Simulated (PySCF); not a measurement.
An unknown is described by computed data only.

Formula: C4H8O2.

- Couplings: largest of the computed one-bond spin–spin couplings (means over like bonds): 13C–1H +151.6 (×3), 13C–1H +134.6 (×3), 13C–1H +131.5 (×2), 13C–13C +61.2, 13C–13C +40.1, 17O–13C +36.6, 17O–13C +30.1, 17O–13C +20.9 Hz [B3LYP/pcJ-1, spin–dipole term left out]
- Rotational structure: rotational constants A, B, C: 9.612, 2.161, 1.825 GHz [PBE0-D3(BJ)/def2-SVP]
- 13C NMR: chemical shifts (computed TMS as zero) by class: 178.9 (1 C), 51.7 (1 C), 28.3 (1 C), 9.6 (1 C) ppm [GIAO PBE0/pcSseg-1]
- 1H NMR: chemical shifts (computed TMS as zero) by class: 3.60 (3 H), 2.17 (2 H), 1.04 (3 H) ppm [GIAO PBE0/pcSseg-1]
- Dipole: 1.76 D [PBE0/pcSseg-1]
- NMR, other nuclei: isotropic shieldings of nuclei other than C and H, by class: -105 (1 O), 150 (1 O) ppm [GIAO PBE0/pcSseg-1]

Electronic properties: PySCF, gas phase, density fitting. Levels stand in brackets. Isolated species at its PBE0-D3(BJ)/def2-SVP geometry (one conformer only). Each NMR value is the plain mean over a class of atoms that symmetry, rotation or inversion makes alike.

**Question.** Give a SMILES that accounts for the data.

**Answer.** Numbering: `[CH3:1][CH2:2][C:3](=[O:4])[O:5][CH3:6]`. Its formula, C4H8O2, gives 1 degree of unsaturation: 0 rings and 1 π bond in the structure found. 4 carbons fall into 4 classes; from least to most shielded: ester carbonyl carbon [C3] (178.9 ppm), methoxy carbon [C6] (51.7 ppm), sp3 carbon next to a carbonyl [C2] (28.3 ppm), methyl carbon [C1] (9.6 ppm). Hydrogen classes from least to most shielded: 3 H on a methoxy carbon, C6 (3.60 ppm), 2 H on an sp3 carbon next to a carbonyl, C2 (2.17 ppm), 3 H on a methyl carbon, C1 (1.04 ppm). The other shieldings belong to: -105 ppm, ester carbonyl oxygen [O4]; 150 ppm, ester single-bonded oxygen [O5]. The couplings run between: +151.6 Hz, methoxy carbon [C6] and its hydrogen (with 2 like pairs); +134.6 Hz, methyl carbon [C1] and its hydrogen (with 2 like pairs); +131.5 Hz, sp3 carbon next to a carbonyl [C2] and its hydrogen (with 1 like pair); +61.2 Hz, sp3 carbon next to a carbonyl [C2] and ester carbonyl carbon [C3]; +40.1 Hz, methyl carbon [C1] and sp3 carbon next to a carbonyl [C2]; +36.6 Hz, ester single-bonded oxygen [O5] and ester carbonyl carbon [C3]; +30.1 Hz, ester carbonyl oxygen [O4] and ester carbonyl carbon [C3]; +20.9 Hz, ester single-bonded oxygen [O5] and methoxy carbon [C6]. By its constants the optimised geometry is an asymmetric top. Structure: `CCC(=O)OC` (methyl propanoate). Computed isomers that give other values at the same levels: `CC(C)C(=O)O` (13C chemical shifts (computed TMS as zero) by class: 180.0 (1 C), 34.0 (1 C), 20.0 (2 C) ppm). The assignments are read from this structure; whether some other isomer fits the data as well wasn't checked.

The values belong to the conformer `[CH3:1][CH2:2][C:3](=[O:4])[O:5][CH3:6]`: C1–C2–C3–O4 -4°, C2–C3–O5–C6 179°.

Wall time of the runs with 14 atoms in the input: PBE0/pcSseg-1 NMR shielding (2 runs), 9.5 to 11 s each; B3LYP/pcJ-1 indirect spin-spin coupling, 23 s; PBE0-D3(BJ)/def2-SVP geometry optimisation, 41 s. They ran on one thread (processor not recorded). Each time covers all that its run computed.
